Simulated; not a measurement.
# AlH3OSi: active-space calculation in Python

The task is an active-space calculation, for AlH3OSi.

All numbers are computed with the Python package of the program. The levels of theory stand in the script.

### Step 1. Starting point

Bond lengths: O1–Al2 1.774 Å, O1–Si3 1.726 Å, Al2–Si3 2.333 Å, Al2–H4 1.643 Å, Si3–H5 1.473 Å, Si3–H6 1.478 Å. Angles: O1–Al2–Si3 47.3°, O1–Al2–H4 155.7°, Si3–Al2–H4 134.0°, Al2–O1–Si3 83.6°, O1–Si3–Al2 49.1°, O1–Si3–H5 112.2°, O1–Si3–H6 111.8°, Al2–Si3–H5 118.0°, Al2–Si3–H6 119.6°, H5–Si3–H6 121.6°.

The script holds or builds the structure itself.

### Step 2. The script

run_cas.py reads:

```python
# -*- coding: utf-8 -*-
"""Active-space calculation on AlH3OSi."""

import dft
from ase import Atoms

atoms = Atoms(["O", "Al", "Si", "H", "H", "H"], positions=[
    [-1.0876, -0.6505, -0.3403],
    [0.5198, -1.3319, -0.0262],
    [-0.2689, 0.8593, -0.1644],
    [1.6837, -2.0727, 0.8666],
    [-0.1241, 1.5655, -1.4485],
    [-0.6807, 1.5663, 1.0667],
])
geometry = dft.Crystal.molecule_from_ase(atoms)

calculation = geometry.calculation().basis(gaussian="6-31G*").correlation(active_electrons=2, active_orbitals=2)
for method in [None, "sc_nevpt2"]:
    data = (calculation if method is None else calculation.correlation(method)).run(threads=1).report
    space = data["configurations"]
    state = space["states"][0]
    print(method or "casscf", f"total {data['free_energy_ev'] / 27.211386246:.6f} Ha, active-space state {state['energy']['hartree']:.6f} Ha, mean field {data['reference_energy_ev'] / 27.211386246:.6f} Ha")
    print("  determinants", state["n_determinants"], " natural occupations", [round(n, 3) for n in space["natural_occupations"]])
```

### Step 3. What the engine is handed

The package turns the script's settings into the engine's input (first run):

```yaml
crystal:
  periodic: [false, false, false]
  atoms:
    - { symbol: O, position_ang: [-1.0876, -0.6505, -0.3403] }
    - { symbol: Al, position_ang: [0.5198, -1.3319, -0.0262] }
    - { symbol: Si, position_ang: [-0.2689, 0.8593, -0.1644] }
    - { symbol: H, position_ang: [1.6837, -2.0727, 0.8666] }
    - { symbol: H, position_ang: [-0.1241, 1.5655, -1.4485] }
    - { symbol: H, position_ang: [-0.6807, 1.5663, 1.0667] }
basis:
  gaussian:
    orbitals: "6-31G*"
correlation:
  active_space:
    window:
      electrons: 2
      orbitals: 2
```

### Step 4. The run

Run with:

```
> python run_cas.py
```

Standard output:

```text
casscf total -607.415288 Ha, active-space state -607.415288 Ha, mean field -607.397805 Ha
  determinants 4  natural occupations [1.964, 0.036]
sc_nevpt2 total -607.718991 Ha, active-space state -607.415286 Ha, mean field -607.397805 Ha
  determinants 4  natural occupations [1.964, 0.036]
```

Wall time 7.1 s (1 thread of Arm Neoverse V2, shared host); peak memory 0.18 GiB.

### Step 5. Inputs of later runs

The engine's inputs for the other runs:

Run 2, against run 1:

```diff
@@ -13,0 +14 @@
+  method: sc_nevpt2
```

### Step 6. The engine's runs

From the records of these 2 runs:

```csv
run,method,energy (eV),SCF cycles,CPU time (s)
1,not set,-16528.6120,19,3
2,sc_nevpt2,-16536.8762,19,3.7
```

### Step 7. What came out

```
           quantity         value
natural occupations  1.964, 0.036
      runs compared             2
```

In words: The natural occupations stay near whole numbers, so one determinant describes the state well. Both runs converged. The geometry is a force-field or estimated start, not a minimum of this method, and the basis set is short of its limit. The active space starts as a window about the frontier orbitals and is then optimised, not chosen by chemistry.
